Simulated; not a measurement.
Input file:

```yaml
crystal:
  periodic: [false, false, false]
  atoms:
    - {symbol: B, position_ang: [0.000000, 0.000000, 0.000000]}
    - {symbol: Al, position_ang: [0.000000, 0.000000, 2.064300]}
basis:
  gaussian: {orbitals: def2-SVP}
total_charge: -1
magnetization: {spin_polarized: false, initial_magnetization: 3}
hamiltonian: {xc: {name: r2SCAN}}
correlation: {method: sc_nevpt2, electrons: outside_noble_gas, diis_vectors: 2}
accuracy: high
```

```sh
$ dft run in.yaml --threads 1 --pin off --events-out ev --progress --plain --max-ram 2393MiB
```

Question: What does the program do with this input?

Answer: Refused. The settings were drawn as a stress test.
```
Error: "diis_vectors" apply only to coupled cluster; leave them out
```

Run time: the CCSD(T)/def2-SVP run behind this (2 atoms in its input) lasted 0.03 s of wall time on one thread of Arm Neoverse V1. The host was shared with other jobs. The program was a development build.
